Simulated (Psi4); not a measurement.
# BNH6 (SMILES [BH3-][NH3+]) at OMP2/def2-TZVP (density fitting for correlation)

Aim: the energy change on altering one bond length of BNH6 at OMP2/def2-TZVP (density fitting for correlation), from 2 runs. 

The calculation is run with Psi4 1.11.

1 further run of the same task is left out (it didn't finish).

### Step 1. The molecule

The species is BNH6 (8 atoms), meant as a singlet with charge 0. As SMILES, `[BH3-][NH3+]`. Geometry: relaxed at PBE0-D4/def2-TZVP.

Bond lengths: B1–N2 1.639 Å, B1–H3 1.212 Å, B1–H4 1.212 Å, B1–H5 1.212 Å, N2–H6 1.015 Å, N2–H7 1.015 Å, N2–H8 1.015 Å. Some angles: B1–N2–H6 110.9°, B1–N2–H7 110.9°, B1–N2–H8 110.9°, N2–B1–H3 105.3°, N2–B1–H4 105.3°, N2–B1–H5 105.3°, H6–N2–H7 108.0°, H6–N2–H8 108.0°, H7–N2–H8 108.0°, H3–B1–H4 113.3°.

### Step 2. A single-point energy at OMP2/def2-TZVP (density fitting for correlation)

Input file bh6n.inp:

```
memory 1.6 GB

molecule geom {
  B
  N 1 1.638759
  H 1 1.212228 2 105.26546
  H 1 1.212215 3 113.3285 2 -114.50882
  H 1 1.212161 4 113.33218 3 130.97902
  H 2 1.01489 1 110.90891 5 59.9411
  H 2 1.014951 6 107.99025 1 121.72399
  H 2 1.014915 6 107.99934 7 116.54912
  symmetry c1
  no_reorient
  no_com
}

set basis def2-TZVP
set puream true
set e_convergence 1e-09
set d_convergence 1e-08
set scf_type pk
set num_frozen_docc 2

e_tot, wfn = energy('omp2', return_wfn=True)
```

Run with:

```sh
$ psi4 -n 1 bh6n.inp bh6n.out
```

bh6n.out:

```text
[...]
  Running in c1 symmetry.
[...]
  Nuclear repulsion =   40.754556459560874
[...]
  Multiplicity = 1
[...]
  Nalpha       = 9
  Nbeta        = 9
[...]
    Number of basis functions: 98
[...]
   @RHF iter   1:   -82.55027169842458   -5.33668e-01   4.15416e-03 ADIIS/DIIS
[...]
   @RHF iter  10:   -82.65205969758748   -7.17648e-12   3.75418e-09 DIIS
[...]
    Orbital Energies [Eh]
    ---------------------
    Doubly Occupied:
       1A    -15.640638     2A     -7.523970     3A     -1.249419
       4A     -0.727187     5A     -0.727150     6A     -0.711825
       7A     -0.512222     8A     -0.412633     9A     -0.412613
[...]
  @RHF Final Energy:   -82.65205969758748
   => Energetics <=
    Nuclear Repulsion Energy =             40.7545564595608738
    One-Electron Energy =                -190.9779169943240902
    Two-Electron Energy =                  67.5713008371757553
    Total Energy =                        -82.6520596975874753
[...]
 Multipole Moments:
 ------------------------------------------------------------------------------------
     Multipole            Electronic (a.u.)      Nuclear  (a.u.)        Total (a.u.)
 ------------------------------------------------------------------------------------
 L = 1.  Multiply by 2.5417464519 to convert [e a0] to [Debye]
 Dipole X            :         -0.0001165            0.0000174           -0.0000991
 Dipole Y            :         -0.0000444            0.0000386           -0.0000058
 Dipole Z            :          1.6576119            0.5120470            2.1696589
 Magnitude           :                                                    2.1696589
[...]
	Warning: cc_lambda option is changed to TRUE
	For this residual convergence, default PCG convergence is:     1.00e-07
[...]
	DF-MP2 Total Energy (a.u.)         :   -83.00258513793149
[...]
	DF-MP2 Total Energy (a.u.)         :   -83.00530662973129
[...]
	DF-OMP2 Total Energy (a.u.)        :   -83.00530662973173
[...]
```

Wall time 11 s (1 thread of Intel Xeon 6975P-C (Granite Rapids), shared host); peak memory 0.37 GiB.

### Step 3. The distorted shape at the same level

Input file run.py:

```python
import psi4

psi4.set_memory('1600 MB')
psi4.set_num_threads(1)
psi4.set_output_file('bh6n.out', False)

molecule = psi4.geometry("""
B     -0.46836106     1.39909086    -0.79864361
N      0.28337199     0.44307842     2.04936263
H     -0.14777658    -1.37647651    -2.79868439
H     -2.62510549     2.15290261    -0.63196977
H      1.03529402     3.05411300    -1.29564158
H      0.15921698     1.88323869     3.30980995
H      2.07880078    -0.23004203     2.09396017
H     -0.88920307    -0.95796453     2.63291006
units bohr
symmetry c1
""")

options = {'basis': 'def2-TZVP', 'puream': True, 'e_convergence': 1e-09, 'd_convergence': 1e-08, 'scf_type': 'pk', 'num_frozen_docc': 2}
psi4.set_options(options)

e = psi4.energy('omp2', molecule=molecule)
print('E =', round(e, 9))
```

Run with:

```sh
$ python run.py
```

bh6n.out:

```text
[...]
  Running in c1 symmetry.
[...]
  Nuclear repulsion =   39.567705259859721
[...]
  Multiplicity = 1
[...]
  Nalpha       = 9
  Nbeta        = 9
[...]
    Number of basis functions: 98
[...]
   @RHF iter   1:   -82.49546556096419   -6.45611e-01   3.93536e-03 ADIIS/DIIS
[...]
   @RHF iter  10:   -82.58994391842127   -2.45564e-11   8.06739e-09 DIIS
[...]
    Orbital Energies [Eh]
    ---------------------
    Doubly Occupied:
       1A    -15.659171     2A     -7.595995     3A     -1.266875
       4A     -0.743663     5A     -0.743395     6A     -0.718583
       7A     -0.523820     8A     -0.441106     9A     -0.336008
[...]
  @RHF Final Energy:   -82.58994391842127
   => Energetics <=
    Nuclear Repulsion Energy =             39.5677052598597214
    One-Electron Energy =                -188.2580640271678476
    Two-Electron Energy =                  66.1004148488868424
    Total Energy =                        -82.5899439184212696
[...]
 Multipole Moments:
 ------------------------------------------------------------------------------------
     Multipole            Electronic (a.u.)      Nuclear  (a.u.)        Total (a.u.)
 ------------------------------------------------------------------------------------
 L = 1.  Multiply by 2.5417464519 to convert [e a0] to [Debye]
 Dipole X            :          0.2993857            0.1687307            0.4681164
 Dipole Y            :          0.4601143           -0.5429087           -0.0827944
 Dipole Z            :          2.2750771            0.1936194            2.4686964
 Magnitude           :                                                    2.5140505
[...]
	Warning: cc_lambda option is changed to TRUE
	For this residual convergence, default PCG convergence is:     1.00e-07
[...]
	DF-MP2 Total Energy (a.u.)         :   -82.93875680061231
[...]
	DF-MP2 Total Energy (a.u.)         :   -82.94229731482179
[...]
	DF-OMP2 Total Energy (a.u.)        :   -82.94229731482324
[...]
```

Standard output:

```text
E = -82.942297315
```

It took 9.6 s on 1 thread of Intel Xeon 6975P-C (Granite Rapids), shared host; peak memory 0.37 GiB.

### Step 4. Summary of results

Level: OMP2/def2-TZVP (density fitting for correlation), 2 core orbitals frozen.

```
                                                         quantity         value
                                        first shape: total energy  -83.00531 Eh
                 first shape: HOMO energy (Hartree–Fock orbitals)     -11.23 eV
                 first shape: LUMO energy (Hartree–Fock orbitals)       2.54 eV
               first shape: HOMO–LUMO gap (Hartree–Fock orbitals)      13.77 eV
         first shape: correlation energy (2 core orbitals frozen)    -353.2 mEh
                                    distorted shape: total energy  -82.94230 Eh
             distorted shape: HOMO energy (Hartree–Fock orbitals)      -9.14 eV
             distorted shape: LUMO energy (Hartree–Fock orbitals)       2.34 eV
           distorted shape: HOMO–LUMO gap (Hartree–Fock orbitals)      11.49 eV
     distorted shape: correlation energy (2 core orbitals frozen)    -352.4 mEh
energy change with the B1–H3 bond stretched from 1.212 to 1.818 Å      1.715 eV
```

**Reading.** With the B1–H3 bond stretched from 1.212 to 1.818 Å the energy rises by 1.71 eV (165 kJ/mol). The first shape isn't relaxed at this level, so the change isn't measured from a minimum.
